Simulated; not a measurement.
# NH₃S (triplet): trial inputs and their diagnosis at distance N1–H4 along a hydrogen transfer = 1.352 Å

1 input is run for NH₃S (triplet) as typed; the log has to tell whether the result can be used and what must change.

Method: the settings change from run to run; program: unnamed code, Gaussian basis.

7 further runs of the same task are left out: 7 that didn't finish.

## Step 1: The system

The geometry derives from fragments relaxed apart (PBE0/def2-TZVP) and kept rigid, so it is no stationary point. A hydrogen atom is moved between rigid fragments.

5 atoms, charge 0, spin multiplicity 3.

Atoms are counted from 1 here; the program's logs count them from 0.

Bond lengths: N1–H2 1.012 Å, N1–H3 1.012 Å, H4–S5 1.380 Å. Angles: H2–N1–H3 107.1°.

## Step 2: Attempt 1

in.yaml reads:

```yaml
crystal:
  periodic: [false, false, false]
  atoms:
    - {symbol: N, position_ang: [-1.799859, -0.011611, -0.018072]}
    - {symbol: H, position_ang: [-2.097139, 0.956222, -0.018071]}
    - {symbol: H, position_ang: [-2.097139, -0.413910, 0.862188]}
    - {symbol: H, position_ang: [-0.447859, -0.011611, -0.018072]}
    - {symbol: S, position_ang: [0.932141, -0.011610, -0.018072]}
basis:
  gaussian: {orbitals: cc-pVDZ}
magnetization: {spin_polarized: false, initial_magnetization: 3}
hamiltonian: {xc: hf}
output: {forces: true, orbitals: {seedname: orbitals}}
```

Command:

```sh
> dft run in.yaml --threads 1 --pin off --events-out ev --progress --plain --max-ram 2393MiB
```

What it wrote:

```text
Error: a molecule whose nuclei and cores have a total charge of 26 cannot have a net charge of 0 together with 3 unpaired electrons
```

Run time: 0.03 s. Hardware: 1 thread of Arm Neoverse V2, shared host.

What is wrong: The run was refused. The number of unpaired electrons doesn't fit the electron count. To mend it, make charge and initial_magnetization agree.

## Step 3: How the runs ended

```
attempt       level    ended                                                            cause    time
      1  HF/cc-pVDZ  refused  the number of unpaired electrons doesn't fit the electron count  0.03 s
```

1 refused.
